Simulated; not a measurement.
Relaxation of SiCl4 (intended: SMILES Cl[Si](Cl)(Cl)Cl; all coordinates scaled by 1.25). Method: PBE/def2-TZVP, restricted.

Input:
```yaml
crystal:
  periodic: [false, false, false]
  atoms:
    - { symbol: Cl, position_ang: [-1.4602, -1.5516, -1.3386] }
    - { symbol: Si, position_ang: [0.0036, 0.0018, -0.0029] }
    - { symbol: Cl, position_ang: [-1.0299, 2.2941, 0.0356] }
    - { symbol: Cl, position_ang: [0.1971, -0.8659, 2.3514] }
    - { symbol: Cl, position_ang: [2.2894, 0.1216, -1.0456] }
basis:
  gaussian: { orbitals: def2-TZVP }
hamiltonian:
  xc: pbe
magnetization:
  spin_polarized: false
relax:
  f_tol: 0.004
  max_steps: 150
  escape_saddle: false
```

Output:

```
[...]
integrals: 0.13 GiB planned
1276 factors; their error is unknown
mean field: 0.69 GiB planned
mean field evaluation 1: about -57944.3323 eV, gradient 2.8e1 eV
mean field evaluation 2: about -57925.3239 eV, gradient 8.9e1 eV
mean field evaluation 4: about -57946.7080 eV, gradient 3.8e0 eV
mean field evaluation 8: about -57946.7374 eV, gradient 6.3e-2 eV
mean field evaluation 16: about -57946.7374 eV, gradient 5.2e-6 eV
mean field -57946.73738311 eV, -2129.5033211198 hartree, gradient 5.2e-6 eV, S^2 0.000000; 0 other end points of the search recorded, 0 dependent functions left out
the calculation of the forces begins
reference -57946.73742445 eV, -2129.5033226391 hartree; 41, 41 occupied and 144, 144 virtual orbitals, 1276 factors
relax step   1: F+E_penalty+E_count = -57946.73738311 eV  Δ(F+E_penalty+E_count) = +0.000e0 eV  max|allowed force component| = 3.035e0 eV/Å  Δτ_max = 0.0000 Å  (27 SCF iters, accepted)
these checks for a lower state are left out or cut short: starts, cluster_reference, orbital_swaps, neighbouring_geometries, increment
integrals: 0.13 GiB planned
1276 factors; their error is unknown
mean field: 0.71 GiB planned
mean field -57949.22753090 eV, -2129.5948323634 hartree, gradient 8.3e-5 eV, S^2 0.000000; 0 other end points of the search recorded, 0 dependent functions left out
the calculation of the forces begins
reference -57949.22757027 eV, -2129.5948338100 hartree; 41, 41 occupied and 144, 144 virtual orbitals, 1276 factors
relax step   2: F+E_penalty+E_count = -57949.22753090 eV  Δ(F+E_penalty+E_count) = -2.490e0 eV  max|allowed force component| = 2.822e0 eV/Å  Δτ_max = 0.1952 Å  (30 SCF iters, accepted)
these checks for a lower state are left out or cut short: starts, cluster_reference, orbital_swaps, neighbouring_geometries, increment
integrals: 0.14 GiB planned
1276 factors; their error is unknown
mean field: 0.74 GiB planned
mean field -57951.10125945 eV, -2129.6636906175 hartree, gradient 6.9e-5 eV, S^2 0.000000; 0 other end points of the search recorded, 0 dependent functions left out
the calculation of the forces begins
reference -57951.10129765 eV, -2129.6636920215 hartree; 41, 41 occupied and 144, 144 virtual orbitals, 1276 factors
relax step   3: F+E_penalty+E_count = -57951.10125945 eV  Δ(F+E_penalty+E_count) = -1.874e0 eV  max|allowed force component| = 1.378e0 eV/Å  Δτ_max = 0.1950 Å  (30 SCF iters, accepted)
these checks for a lower state are left out or cut short: starts, cluster_reference, orbital_swaps, neighbouring_geometries, increment
integrals: 0.14 GiB planned
1276 factors; their error is unknown
mean field: 0.77 GiB planned
mean field evaluation 32: about -57951.1325 eV, gradient 4.3e-2 eV
mean field -57951.13248243 eV, -2129.6648380408 hartree, gradient 6.2e-5 eV, S^2 0.000000; 0 other end points of the search recorded, 0 dependent functions left out
the calculation of the forces begins
reference -57951.13251993 eV, -2129.6648394189 hartree; 41, 41 occupied and 144, 144 virtual orbitals, 1276 factors
relax step   4: F+E_penalty+E_count = -57951.13248243 eV  Δ(F+E_penalty+E_count) = -3.122e-2 eV  max|allowed force component| = 1.702e0 eV/Å  Δτ_max = 0.1660 Å  (28 SCF iters, accepted)
these checks for a lower state are left out or cut short: starts, cluster_reference, orbital_swaps, neighbouring_geometries, increment
integrals: 0.14 GiB planned
1276 factors; their error is unknown
mean field: 0.76 GiB planned
mean field -57951.38106606 eV, -2129.6739733209 hartree, gradient 6.9e-6 eV, S^2 0.000000; 0 other end points of the search recorded, 0 dependent functions left out
the calculation of the forces begins
reference -57951.38110389 eV, -2129.6739747110 hartree; 41, 41 occupied and 144, 144 virtual orbitals, 1276 factors
relax step   5: F+E_penalty+E_count = -57951.38106606 eV  Δ(F+E_penalty+E_count) = -2.486e-1 eV  max|allowed force component| = 3.024e-2 eV/Å  Δτ_max = 0.0769 Å  (27 SCF iters, accepted)
these checks for a lower state are left out or cut short: starts, cluster_reference, orbital_swaps, neighbouring_geometries, increment
integrals: 0.14 GiB planned
1276 factors; their error is unknown
mean field: 0.76 GiB planned
mean field -57951.38115257 eV, -2129.6739764999 hartree, gradient 5.3e-5 eV, S^2 0.000000; 0 other end points of the search recorded, 0 dependent functions left out
the calculation of the forces begins
reference -57951.38119039 eV, -2129.6739778898 hartree; 41, 41 occupied and 144, 144 virtual orbitals, 1276 factors
relax step   6: F+E_penalty+E_count = -57951.38115257 eV  Δ(F+E_penalty+E_count) = -8.651e-5 eV  max|allowed force component| = 4.737e-4 eV/Å  Δτ_max = 0.0016 Å  (19 SCF iters, accepted)
integrals: 0.14 GiB planned
1276 factors; their error is unknown
mean field: 0.76 GiB planned
mean field -57951.38115257 eV, -2129.6739764999 hartree, gradient 5.3e-5 eV, S^2 0.000000; 1 other end points of the search recorded, 0 dependent functions left out
the calculation of the forces begins
reference -57951.38119039 eV, -2129.6739778898 hartree; 41, 41 occupied and 144, 144 virtual orbitals, 1276 factors
Total energy: -57951.38119039 eV, -2129.6739778898 hartree
Atom 0 at    -1.180625    -1.257315    -1.088471 Å, force    -0.000233    -0.000253    -0.000215 eV/Å
Atom 1 at     0.000003     0.000000    -0.000024 Å, force    -0.000131     0.000003     0.000158 eV/Å
Atom 2 at    -0.833651     1.861095     0.028209 Å, force    -0.000136     0.000332    -0.000008 eV/Å
Atom 3 at     0.162027    -0.701342     1.908204 Å, force     0.000027    -0.000116     0.000285 eV/Å
Atom 4 at     1.852246     0.097561    -0.848017 Å, force     0.000474     0.000034    -0.000220 eV/Å
Dipole moment:     0.000009    -0.000000    -0.000012 e Å
```

Vibrations at the relaxed geometry, end of the output:

```
1276 factors; their error is unknown
mean field: 0.76 GiB planned
mean field evaluation 128: about -57951.3811 eV, gradient 2.6e-6 eV
mean field -57951.38114758 eV, -2129.6739763166 hartree, gradient 2.6e-6 eV, S^2 0.000000; 0 other end points of the search recorded, 0 dependent functions left out
the calculation of the forces begins
reference -57951.38118540 eV, -2129.6739777065 hartree; 41, 41 occupied and 144, 144 virtual orbitals, 1276 factors
Total energy: -57951.38119037 eV, -2129.6739778889 hartree
Atom 0 at    -1.180625    -1.257315    -1.088471 Å, force    -0.000200    -0.000223    -0.000185 eV/Å
Atom 1 at     0.000003     0.000000    -0.000024 Å, force    -0.000168    -0.000011     0.000077 eV/Å
Atom 2 at    -0.833651     1.861095     0.028209 Å, force    -0.000132     0.000328    -0.000002 eV/Å
Atom 3 at     0.162027    -0.701342     1.908204 Å, force     0.000029    -0.000128     0.000327 eV/Å
Atom 4 at     1.852246     0.097561    -0.848017 Å, force     0.000471     0.000034    -0.000218 eV/Å
Dipole moment:     0.000012     0.000001    -0.000006 e Å
Vibrations: 137.58 137.58 208.82 208.82 208.82 400.00 596.30 596.30 596.32 cm⁻¹, zero-point energy 0.191588 eV
```

Outcome: the intended bonds are there; minimum. Bonds are judged by distance (1.2 times the sum of covalent radii, 1.32 for bridging hydrogen, 1.5 where pieces are held stiffly; atoms across a flat four-ring of two O, N, S or halogen bridges, and doubly bridged s-block atoms, are not joined).
